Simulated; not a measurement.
Orbital energy against energy difference: ionisation energy by orbital energies and by energy differences in the 6-31g basis, for LiF, spin multiplicity 1. Computed by a small program with PySCF. Command: `OMP_NUM_THREADS=1 python calculate.py 112438 112439 out.jsonl`; one thread of a shared host (Intel(R) Xeon(R) Processor @ 2.60GHz), about 20 s.

Geometry (angstrom):
```
atom       x       y       z
Li    0.0000  0.0000  0.0000
F     0.0000  0.0000  1.4680
```

CCSD(T) difference in the same basis = 10.9789 eV

IP-EOM-CCSD = 10.8187 eV

The cation is unrestricted; errors are against CCSD(T) in this basis, not against experiment.

First vertical ionisation energy (eV):
```
method     -e(HOMO)  E(cation) - E  error of -e(HOMO)  error of the difference
HF          12.6836       9.631595             1.7047                  -1.3473
LDA          6.0787      12.177044            -4.9002                   1.1981
PBE          5.9053      11.732152            -5.0736                   0.7533
B3LYP        7.4318      11.637012            -3.5471                   0.6581
PBE0         7.6612      11.432786            -3.3177                   0.4539
CAM-B3LYP    9.2532      11.620417            -1.7257                   0.6415
LC-wPBE     10.4942      11.619509            -0.4847                   0.6406
```

Koopmans errs by +1.70 eV and Delta-HF by -1.35 eV: relaxation, 3.05 eV, lowers the value and the missing correlation difference works against it. The PBE level is off by -5.1 eV through the wrong tail of its potential, though its energy difference is off by +0.75 eV; exact exchange deepens the level, and among the orbital energies LC-wPBE comes closest; among the differences PBE0 does.
